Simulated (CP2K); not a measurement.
# C3H8O2 (dimethoxymethane): HF/cc-pVDZ

Aim: the energy change on altering one bond length of C3H8O2 (dimethoxymethane) at HF/cc-pVDZ, from 2 runs. 

The calculation is run with CP2K 2026.2.

**1. The system as given**

The species is C3H8O2 (13 atoms), meant as a singlet with charge 0. SMILES: `COCOC`. Geometry: relaxed at PBE0-D4/def2-TZVP. This is one conformer, not always the lowest.

Bond lengths: C1–O2 1.409 Å, O2–C3 1.392 Å, C3–O4 1.392 Å, O4–C5 1.409 Å, C1–H6 1.090 Å, C1–H7 1.098 Å, C1–H8 1.095 Å, C3–H9 1.098 Å, C3–H10 1.098 Å, C5–H11 1.090 Å, C5–H12 1.098 Å, C5–H13 1.095 Å. Some angles: C1–O2–C3 113.2°, O2–C3–O4 113.9°, C3–O4–C5 113.2°, O2–C1–H6 107.2°, O2–C1–H7 110.9°, O2–C1–H8 111.8°, O2–C3–H9 110.9°, O2–C3–H10 105.4°, O4–C3–H9 105.4°, O4–C3–H10 110.9°.

**2. The energy at HF/cc-pVDZ**

The input, molecule.xyz:

```xyz
13

C     -1.024400    -0.789300     1.349800
O      0.262200    -0.255300     1.139700
C      0.811400    -0.614800    -0.087400
O      0.154100    -0.062300    -1.182600
C      0.296400     1.336700    -1.267600
H     -1.339600    -0.485400     2.347600
H     -1.007500    -1.886200     1.298200
H     -1.743500    -0.416400     0.613700
H      0.761800    -1.701400    -0.234500
H      1.856200    -0.280600    -0.049300
H     -0.214200     1.657300    -2.175200
H      1.355300     1.620400    -1.333200
H     -0.147600     1.842600    -0.404500
```

The input, calc.inp:

```
&GLOBAL
   PROJECT_NAME calc
   RUN_TYPE ENERGY
   PRINT_LEVEL MEDIUM
&END GLOBAL

&FORCE_EVAL
   METHOD QS
   &DFT
      BASIS_SET_FILE_NAME ./cc_pvdz.basis
      POTENTIAL_FILE_NAME POTENTIAL
      &QS
         METHOD GAPW
         EPS_DEFAULT 1.0E-10
      &END QS
      &MGRID
         CUTOFF 280
         REL_CUTOFF 50
         NGRIDS 4
      &END MGRID
      &POISSON
         PERIODIC NONE
         POISSON_SOLVER MULTIPOLE
      &END POISSON
      &SCF
         SCF_GUESS ATOMIC
         EPS_SCF 1.0E-07
         MAX_SCF 150
         ADDED_MOS 3
         &DIAGONALIZATION
            ALGORITHM STANDARD
         &END DIAGONALIZATION
         &MIXING
            METHOD DIRECT_P_MIXING
            ALPHA 0.4
         &END MIXING
      &END SCF
      &XC
         &XC_FUNCTIONAL NONE
         &END XC_FUNCTIONAL
         &HF
            FRACTION 1
            &SCREENING
               EPS_SCHWARZ 1.0E-10
            &END SCREENING
            &MEMORY
               MAX_MEMORY 1050
            &END MEMORY
         &END HF
      &END XC
      &PRINT
         &MOMENTS
            PERIODIC F
            REFERENCE COM
            MAX_MOMENT 1
         &END MOMENTS
         &MO ON
            ENERGIES T
            OCCUPATION_NUMBERS T
            NDIGITS 6
            &EACH
               QS_SCF 0
            &END EACH
            ADD_LAST NUMERIC
         &END MO
         &LOWDIN ON
         &END LOWDIN
         &HIRSHFELD OFF
         &END HIRSHFELD
      &END PRINT
   &END DFT
   &SUBSYS
      &CELL
         ABC 10.6 10.7 11.5
         PERIODIC NONE
      &END CELL
      &TOPOLOGY
         COORD_FILE_NAME molecule.xyz
         COORD_FILE_FORMAT XYZ
         &CENTER_COORDINATES
         &END CENTER_COORDINATES
      &END TOPOLOGY
      &KIND C
         BASIS_SET cc-pVDZ
         POTENTIAL ALL
         LEBEDEV_GRID 194
         RADIAL_GRID 100
      &END KIND
      &KIND O
         BASIS_SET cc-pVDZ
         POTENTIAL ALL
         LEBEDEV_GRID 194
         RADIAL_GRID 100
      &END KIND
      &KIND H
         BASIS_SET cc-pVDZ
         POTENTIAL ALL
         LEBEDEV_GRID 194
         RADIAL_GRID 100
      &END KIND
   &END SUBSYS
&END FORCE_EVAL
```

On the command line:

```
$ OMP_NUM_THREADS=1 cp2k.psmp -i calc.inp -o calc.out
```

Standard output:

```text
CP2K| version string:                                       CP2K version 2026.2
[...]
 GLOBAL| Method name                                                        CP2K
[...]
 GLOBAL| Run type                                                         ENERGY
[...]
 DFT| Spin restricted Kohn-Sham (RKS) calculation                            RKS
 DFT| Multiplicity                                                             1
[...]
 DFT| Charge                                                                   0
[...]
 QS| Method:                                                                GAPW
[...]
 QS| Density cutoff [a.u.]:                                                140.0
[...]
 QS| Relative density cutoff [a.u.]:                                        25.0
[...]
                             - Atoms:                                         13
[...]
                             - Spherical basis functions:                    110
[...]
 Number of electrons:                                                         42
[...]
     1 P_Mix/Diag. 0.40E+00    7.9     0.78982599      -269.5652602594 -2.70E+02
[...]
    17 DIIS/Diag.  0.24E-07    0.6     0.00000002      -267.9732877817 -5.12E-13
  *** SCF run converged in    17 steps ***
[...]
  Overlap energy of the core charge distribution:               0.00000623820451
  Self energy of the core charge distribution:               -244.44227198384587
  Core Hamiltonian energy:                                    -30.81649852788704
  Hartree energy:                                              82.31252878016551
  Exchange-correlation energy:                                  0.00000000000000
  Hartree-Fock Exchange energy:                               -34.96103436569598
[...]
                     Mulliken Population Analysis
 #  Atom  Element  Kind  Atomic population                           Net charge
       1     C        1          5.835943                              0.164057
       2     O        2          8.485562                             -0.485562
       3     C        1          5.575283                              0.424717
       4     O        2          8.485598                             -0.485598
       5     C        1          5.835831                              0.164169
       6     H        3          0.959954                              0.040046
       7     H        3          0.983933                              0.016067
       8     H        3          0.969732                              0.030268
       9     H        3          0.977108                              0.022892
      10     H        3          0.977186                              0.022814
      11     H        3          0.960121                              0.039879
      12     H        3          0.984071                              0.015929
[...]
  Dipole moment [Debye]
    X= -0.1635719E+00 Y=  0.1211195E+00 Z=  0.1934922E-01  Total=      0.2044507
 ENERGY| Total FORCE_EVAL ( QS ) energy [hartree]           -267.973287781716124
[...]
```

It took 18 s on 1 thread of Arm Neoverse V1, shared host; peak memory 0.66 GiB.

**3. The distorted shape, same level**

The input, qs.inp:

```
&GLOBAL
 PROJECT qs
 RUN_TYPE ENERGY
 PRINT_LEVEL MEDIUM
&END GLOBAL

&FORCE_EVAL
 METHOD QUICKSTEP
 &DFT
  BASIS_SET_FILE_NAME ./cc_pvdz.basis
  POTENTIAL_FILE_NAME POTENTIAL
  # Quickstep
  &QS
   METHOD GAPW
   EPS_DEFAULT 1.0E-10
  &END QS
  # real-space grids
  &MGRID
   CUTOFF 280
   REL_CUTOFF 50
   NGRIDS 4
  &END MGRID
  # isolated system
  &POISSON
   PERIODIC NONE
   POISSON_SOLVER MULTIPOLE
  &END POISSON
  &SCF
   SCF_GUESS ATOMIC
   EPS_SCF 1.0E-07
   MAX_SCF 100
   ADDED_MOS 3
   &DIAGONALIZATION
    ALGORITHM STANDARD
   &END DIAGONALIZATION
   &MIXING
    METHOD DIRECT_P_MIXING
    ALPHA 0.4
   &END MIXING
  &END SCF
  &XC
   &XC_FUNCTIONAL NONE
   &END XC_FUNCTIONAL
   # exact exchange
   &HF
    FRACTION 1
    &SCREENING
     EPS_SCHWARZ 1.0E-10
    &END SCREENING
    &MEMORY
     MAX_MEMORY 1050
    &END MEMORY
   &END HF
  &END XC
  # extra output
  &PRINT
   &MOMENTS
    PERIODIC F
    REFERENCE COM
    MAX_MOMENT 1
   &END MOMENTS
   &MO ON
    ENERGIES T
    OCCUPATION_NUMBERS T
    NDIGITS 6
    &EACH
     QS_SCF 0
    &END EACH
    ADD_LAST NUMERIC
   &END MO
   &LOWDIN ON
   &END LOWDIN
   &HIRSHFELD OFF
   &END HIRSHFELD
  &END PRINT
 &END DFT
 &SUBSYS
  # vacuum box
  &CELL
   ABC 11.9 10.7 11.5
   PERIODIC NONE
  &END CELL
  &COORD
   C      4.242391     4.582500     7.013600
   O      5.528990     5.116500     6.803500
   C      6.078190     4.757000     5.576400
   O      5.420891     5.309500     4.481200
   C      5.563190     6.708500     4.396200
   H      3.927190     4.886400     8.011400
   H      4.259291     3.485600     6.962000
   H      3.523291     4.955400     6.277500
   H      6.028590     3.670400     5.429300
   H      8.376710     5.492227     5.660219
   H      5.052590     7.029100     3.488600
   H      6.622091     6.992200     4.330600
   H      5.119190     7.214400     5.259300
  &END COORD
  &KIND C
   BASIS_SET cc-pVDZ
   POTENTIAL ALL
   LEBEDEV_GRID 194
   RADIAL_GRID 100
  &END KIND
  &KIND O
   BASIS_SET cc-pVDZ
   POTENTIAL ALL
   LEBEDEV_GRID 194
   RADIAL_GRID 100
  &END KIND
  &KIND H
   BASIS_SET cc-pVDZ
   POTENTIAL ALL
   LEBEDEV_GRID 194
   RADIAL_GRID 100
  &END KIND
 &END SUBSYS
&END FORCE_EVAL
```

On the command line:

```
$ OMP_NUM_THREADS=1 cp2k.psmp -i qs.inp > qs.out 2>&1
```

Standard output, shortened:

```text
CP2K| version string:                                       CP2K version 2026.2
[...]
 GLOBAL| Method name                                                        CP2K
[...]
 GLOBAL| Run type                                                         ENERGY
[...]
 DFT| Spin restricted Kohn-Sham (RKS) calculation                            RKS
 DFT| Multiplicity                                                             1
[...]
 DFT| Charge                                                                   0
[...]
 QS| Method:                                                                GAPW
[...]
 QS| Density cutoff [a.u.]:                                                140.0
[...]
 QS| Relative density cutoff [a.u.]:                                        25.0
[...]
                             - Atoms:                                         13
[...]
                             - Spherical basis functions:                    110
[...]
 Number of electrons:                                                         42
[...]
     1 P_Mix/Diag. 0.40E+00    7.7     0.79024793      -269.1192188451 -2.69E+02
[...]
    23 DIIS/Diag.  0.44E-07    0.6     0.00000005      -267.7739391040 -1.14E-13
  *** SCF run converged in    23 steps ***
[...]
  Overlap energy of the core charge distribution:               0.00000551770889
  Self energy of the core charge distribution:               -244.44227198384587
  Core Hamiltonian energy:                                    -31.40184093591123
  Hartree energy:                                              82.84075020381201
  Exchange-correlation energy:                                  0.00000000000000
  Hartree-Fock Exchange energy:                               -34.65812194918960
[...]
                     Mulliken Population Analysis
 #  Atom  Element  Kind  Atomic population                           Net charge
       1     C        1          5.847021                              0.152979
       2     O        2          8.426712                             -0.426712
       3     C        1          5.604898                              0.395102
       4     O        2          8.421163                             -0.421163
[...]
  Dipole moment [Debye]
    X= -0.3497245E+01 Y= -0.3879224E+00 Z= -0.5061170E-01  Total=      3.5190579
 ENERGY| Total FORCE_EVAL ( QS ) energy [hartree]           -267.773939103969042
[...]
```

Run time: 22 s. Hardware: 1 thread of Arm Neoverse V1, shared host; peak memory 0.7 GiB.

**4. Summary of results**

At HF/cc-pVDZ:

| quantity | value |
| --- | --- |
| first shape: total energy | -267.97329 Eh |
| first shape: dipole moment | 0.20 D |
| first shape: HOMO energy | -11.87 eV |
| first shape: LUMO energy | 5.10 eV |
| first shape: HOMO–LUMO gap | 16.97 eV |
| distorted shape: total energy | -267.77394 Eh |
| distorted shape: dipole moment | 3.52 D |
| distorted shape: HOMO energy | -8.54 eV |
| distorted shape: LUMO energy | 0.85 eV |
| distorted shape: HOMO–LUMO gap | 9.40 eV |
| energy change with the C3–H10 bond stretched from 1.098 to 2.415 Å | 5.425 eV |

**Reading.** One bond (distorted shape) is far stretched, which a spin-restricted single reference describes badly; a broken-symmetry solution may lie lower. With the C3–H10 bond stretched from 1.098 to 2.415 Å the energy rises by 5.42 eV (125 kcal/mol). The first shape isn't relaxed at this level, so the change isn't measured from a minimum. A restricted reference can't describe the breaking bond well at this length.
